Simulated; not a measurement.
# C3H6OS, SMILES C=C(S)OC: a single point in a Gaussian basis

Computed with an electronic-structure code through its Python package.

At the Python prompt:
```pycon
>>> from pathlib import Path
>>> import dft as az
>>> from rdkit import Chem
>>> from rdkit.Chem import AllChem
>>> rd = Chem.AddHs(Chem.MolFromSmiles("C=C(S)OC"))
>>> AllChem.EmbedMolecule(rd, randomSeed=974)
0
>>> AllChem.UFFOptimizeMolecule(rd)
0
>>> geometry = az.Crystal.molecule()
>>> for atom, xyz in zip(rd.GetAtoms(), rd.GetConformer().GetPositions()):
...     geometry = geometry.atom(atom.GetSymbol(), xyz.round(5).tolist())
...
>>> base = (
...     geometry.calculation()
...     .basis(gaussian="6-31G")
...     .functional("b3lyp", dispersion="d4")
...     .orbitals()
... )
>>> print(base.to_yaml())
crystal:
  periodic: [false, false, false]
  atoms:
    - { symbol: C, position_ang: [-0.68472, 1.23615, 0.14131] }
    - { symbol: C, position_ang: [-0.69083, -0.00988, 0.62276] }
    - { symbol: S, position_ang: [-2.114, -0.57503, 1.54809] }
    - { symbol: O, position_ang: [0.3744, -0.90453, 0.43681] }
    - { symbol: C, position_ang: [1.57093, -0.60392, -0.27582] }
    - { symbol: H, position_ang: [-1.52986, 1.89137, 0.30966] }
    - { symbol: H, position_ang: [0.15035, 1.62586, -0.42371] }
    - { symbol: H, position_ang: [-2.7461, -1.05641, 0.38627] }
    - { symbol: H, position_ang: [2.2333, -1.49359, -0.26364] }
    - { symbol: H, position_ang: [1.33397, -0.35165, -1.33103] }
    - { symbol: H, position_ang: [2.10255, 0.24164, 0.20964] }
basis:
  gaussian:
    orbitals: "6-31G"
hamiltonian:
  xc: b3lyp
  dispersion: d4
output:
  orbitals: {}
>>> done = base.run(threads=1, pin="off", runs_dir="c3h6os_runs")
>>> report = done.report
>>> report["mean_field"]["state"]["spin_squared"]
-3.126388037344441e-13
>>> {key: value for key, value in report.items() if isinstance(value, (int, float)) and "ev" in key}
{'free_energy_ev': -16087.742546203524, 'reference_energy_ev': -16087.38462365265}
>>> report["positions_ang"]
[[-0.68472, 1.23615, 0.14131], [-0.69083, -0.00988, 0.62276], [-2.114, -0.57503, 1.54809], [0.3744, -0.90453, 0.43681], [1.57093, -0.60392, -0.27582], [-1.52986, 1.89137, 0.30966], [0.15035, 1.62586, -0.42371], [-2.7461, -1.05641, 0.38627], [2.2333, -1.49359, -0.26364], [1.33397, -0.35165, -1.33103], [2.10255, 0.24164, 0.20964]]
>>> print(f"E = {report['free_energy_ev']:.6f} eV = {report['free_energy_ev'] / 27.211386246:.7f} Ha")
E = -16087.742546 eV = -591.2136339 Ha
>>> print("converged:", report["converged"], " doubts:", report["published_state_doubts"] or "none")
converged: True  doubts: none
>>> field = report["mean_field"]
>>> print("<S^2> =", round(abs(field["state"]["spin_squared"]), 4), " all-electron relativity setting:", field["relativity"])
<S^2> = 0.0  all-electron relativity setting: none
>>> print("passes:", field["passes"])
passes: {'evaluations': 15, 'products': 13}
>>> if "symmetry" in field:
...     print("occupied orbitals by irrep:", field["symmetry"]["occupied"])
...
occupied orbitals by irrep: [{'A': 24}, {'A': 24}]
>>> lines = Path(report["orbitals_path"]).read_text().splitlines()
>>> field_of = lambda key: [line.split("=")[1].strip() for line in lines if line.startswith(key)]
>>> orbitals = [(27.211386 * float(e), s, float(n)) for e, s, n in zip(field_of("Ene="), field_of("Spin="), field_of("Occup="))]
>>> homo = max(e for e, _, n in orbitals if n > 0.5)
>>> lumo = min(e for e, _, n in orbitals if n < 0.5)
>>> print(f"HOMO {homo:.3f} eV, LUMO {lumo:.3f} eV, gap {lumo - homo:.3f} eV")
HOMO -6.438 eV, LUMO -0.016 eV, gap 6.422 eV
```

Notes:
- The settings weren't tested for convergence.
- The geometry is a force-field or estimated start, not a minimum of this method, and the basis set is short of its limit.
- Total less reference energy is the dispersion correction.
- b3lyp holds the VWN-RPA fit, as in Gaussian; the form of ORCA and Turbomole is b3lyp5.
- Levels such as HOMO and LUMO are orbital energies: with these approximate functionals they aren't the ionisation energy and electron affinity, and their gap isn't the fundamental gap.
- Finished in 3.2 s on 1 thread of Arm Neoverse V1, with other jobs on the host, peak memory 0.25 GiB.
